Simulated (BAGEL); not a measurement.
# Two attempts at CH3LiS (SMILES [Li][S]C)

Aim: a single-point energy of CH3LiS at HF/3-21G (DCG, density fitting with svp-jkfit).

The calculation is run with BAGEL 1.2.2.

4 further runs of the same task are left out: 4 set aside as unsound or not needed.

## (1) The system as given

The species is CH3LiS (6 atoms), meant as a singlet with charge 0. SMILES: `[Li][S]C`. The shape is that of a PBE0-D4/def2-TZVP optimisation.

Bond lengths: Li1–S2 2.134 Å, S2–C3 1.823 Å, C3–H4 1.092 Å, C3–H5 1.091 Å, C3–H6 1.092 Å. Angles: Li1–S2–C3 108.6°, S2–C3–H4 112.0°, S2–C3–H5 108.5°, S2–C3–H6 111.8°, H4–C3–H5 107.8°, H4–C3–H6 108.8°, H5–C3–H6 107.8°.

## (2) The input as first written

calc.json reads:

```json
{ "bagel": [

{
  "title": "molecule",
  "basis": "3-21g",
  "df_basis": "svp-jkfit",
  "angstrom": "true",
  "geometry": [
    { "atom": "Li", "xyz": [      -0.494400,      -2.350700,       1.017300 ] },
    { "atom": "S", "xyz": [      -1.086700,      -0.738300,      -0.248500 ] },
    { "atom": "C", "xyz": [       0.207600,       0.544000,      -0.201600 ] },
    { "atom": "H", "xyz": [       1.180800,       0.155200,      -0.507000 ] },
    { "atom": "H", "xyz": [      -0.067000,       1.338000,      -0.897700 ] },
    { "atom": "H", "xyz": [       0.301800,       0.987700,       0.791300 ] }
  ]
},

{
  "title": "hf"
},

{
  "title": "dhf",
  "gaunt": "true",
  "breit": "false"
}

]
```

On the command line:

```
$ BAGEL_NUM_THREADS=1 BAGEL calc.json > calc.out
```

Log:

```text
* using 1 threads per process
  ERROR: EXCEPTION RAISED:  Syntax error near line 29 of calc.json.  Probably you forgot a comma or bracket.
```

It took 0.18 s on 1 thread of AMD EPYC 9R45 (Zen 5), shared host.

## (3) What went wrong

The program refused the input.

The telling line is `ERROR: EXCEPTION RAISED:  Syntax error near line 29 of calc.json.  Probably you forgot a comma or bracket.`. 

## (4) Second attempt

hf.json reads:

```json
{ "bagel": [

{
  "title": "molecule",
  "basis": "3-21g",
  "df_basis": "svp-jkfit",
  "angstrom": "true",
  "geometry": [
    { "atom": "Li", "xyz": [   -0.494400,   -2.350700,    1.017300 ] },
    { "atom": "S", "xyz": [   -1.086700,   -0.738300,   -0.248500 ] },
    { "atom": "C", "xyz": [    0.207600,    0.544000,   -0.201600 ] },
    { "atom": "H", "xyz": [    1.180800,    0.155200,   -0.507000 ] },
    { "atom": "H", "xyz": [   -0.067000,    1.338000,   -0.897700 ] },
    { "atom": "H", "xyz": [    0.301800,    0.987700,    0.791300 ] }
  ]
},
{ "title": "hf" },
{ "title": "dhf", "gaunt": "true", "breit": "false" }

]}
```

On the command line:

```
$ BAGEL_NUM_THREADS=1 BAGEL hf.json > hf.out
```

Log:

```text
* using 1 threads per process

  ===============================================================
  ===============================================================

  *** Geometry ***

  { "atom" : "Li", "xyz" : [     -0.934281,     -4.442179,      1.922418 ] },
  { "atom" : "S", "xyz" : [     -2.053565,     -1.395185,     -0.469597 ] },
  { "atom" : "C", "xyz" : [      0.392307,      1.028011,     -0.380969 ] },
  { "atom" : "H", "xyz" : [      2.231389,      0.293285,     -0.958091 ] },
  { "atom" : "H", "xyz" : [     -0.126612,      2.528454,     -1.696407 ] },
  { "atom" : "H", "xyz" : [      0.570319,      1.866482,      1.495340 ] },

  Number of auxiliary basis functions:      308

  Since a DF basis is specified, we compute 2- and 3-index integrals:
    o Being stored without compression. Storage requirement is 0.003 GB

[... 18 lines left out ...]
    * SCF iteration converged.
[... 18 lines left out ...]
imaginary part of energy is nonzero!! Perhaps Fock is not Hermite for some reasons -1.213173984e-12
[... 3 lines left out ...]
imaginary part of energy is nonzero!! Perhaps Fock is not Hermite for some reasons 5.88128591e-12
[... 3 lines left out ...]
imaginary part of energy is nonzero!! Perhaps Fock is not Hermite for some reasons 2.148651482e-12
[... 4 lines left out ...]
    * SCF iteration converged.
[... 1 line left out ...]
    * Permanent dipole moment: Dirac Hartree-Fock
           (   -1.143053,     1.889260,    -1.749877) a.u.

    * METHOD: DHF                                 10.95

  ===============================================================
```

Run time: 11 s. Hardware: 1 thread of AMD EPYC 9R45 (Zen 5), shared host; peak memory 0.31 GiB.

## (5) Results

Level: HF/3-21G (DCG, density fitting with svp-jkfit).

| quantity | value |
| --- | --- |
| total energy | -443.30714 Eh |
| dipole moment | 7.16 D |
